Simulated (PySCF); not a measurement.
A run for PySCF: U-B3LYP/6-31G* on C3H8 (SMILES CCC), a point of a bond scan (R = 1.374 Å).

```python
from pyscf import gto, scf, dft, mp
from pyscf.data.elements import chemcore

mol = gto.M(
    atom='''
    C     1.19222135    0.50352766   -0.08927331
    C     0.22048921   -0.46628772   -0.03876650
    C    -1.18385368    0.11237817    0.11301015
    H     2.18797648    0.06942217   -0.19783806
    H     1.02866630    1.17849944   -0.93317482
    H     1.18947642    1.10871673    0.82080666
    H     0.42654101   -1.14512390    0.79418169
    H     0.26698421   -1.07588507   -0.94612964
    H    -1.94044438   -0.67367628    0.15110316
    H    -1.26801857    0.70121450    1.02990434
    H    -1.42882869    0.77099721   -0.72407714
    ''',
    basis='6-31g*',
    cart=True,
    charge=0, spin=0, verbose=3, max_memory=1800)
mf = dft.UKS(mol, xc='b3lyp')
mf.conv_tol = 1e-8
mf.max_cycle = 100
mf.init_guess_breaksym = True
mf.kernel()
if not mf.converged:
    mf = mf.newton().run(mf.mo_coeff, mf.mo_occ)
for _ in range(4):
    mo, _, stable, _ = mf.stability(return_status=True)
    if stable:
        break
    mf.kernel(mf.make_rdm1(mo, mf.mo_occ))
```

The log:

```
converged SCF energy = -119.127000640718  <S^2> = 5.5297988e-11  2S+1 = 1
<class 'pyscf.dft.uks.UKS'> wavefunction is stable in the internal stability analysis
```

Self-consistency was reached.

Cost: roughly 50 core-seconds.
